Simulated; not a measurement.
Input for the program: R-wB97M-V/def2-TZVPPD on NH3 (SMILES N). Files ending in .json are basis or fitting sets from the Basis Set Exchange.

Input:
```yaml
crystal:
  periodic: [false, false, false]
  atoms:
    - {symbol: N, position_ang: [-0.55828529, -0.35339303, 2.63477106]}
    - {symbol: H, position_ang: [-1.26796975, 0.29335435, 2.96136072]}
    - {symbol: H, position_ang: [0.07593080, -0.54127538, 3.40358370]}
    - {symbol: H, position_ang: [-1.01519725, -1.22291573, 2.38227348]}
basis:
  gaussian:
    orbitals: def2-TZVPPD.json
hamiltonian:
  xc: {name: wB97M-V}
scf: {lower_state_search: off}
```

The log:

```
WARN dft: RAYON_NUM_THREADS=1 ignored (pool sized by the plan → 1); use --threads N
Functional definition: wB97M-V
these checks for a lower state are left out or cut short: stability, starts, cluster_reference, orbital_swaps, neighbouring_geometries, increment
integrals: 0.01 GiB planned
356 factors; their error is unknown
integrals: 0.05 GiB planned
117 factors; integrals over basis functions are off by at most 5.3e-6 eV
mean field: 0.21 GiB planned
mean field evaluation 1: about -1535.2485 eV, gradient 4.5e1 eV
mean field evaluation 2: about -1535.5145 eV, gradient 4.2e1 eV
mean field evaluation 4: about -1538.8863 eV, gradient 2.4e-1 eV
mean field evaluation 8: about -1538.8850 eV, gradient 2.5e-2 eV
mean field -1538.88504142 eV, -56.5529821786 hartree, gradient 3.0e-6 eV, S^2 0.000000; 0 other end points of the search recorded, 0 dependent functions left out
reference -1538.88507449 eV, -56.5529833939 hartree; 5, 5 occupied and 83, 83 virtual orbitals, 356 factors
Total energy: -1538.88507449 eV, -56.5529833939 hartree
Checks for a lower state left out: stability, starts, cluster_reference, orbital_swaps, neighbouring_geometries, increment
```

Self-consistency was reached.

Cost: around 1.1 core-seconds (rough).
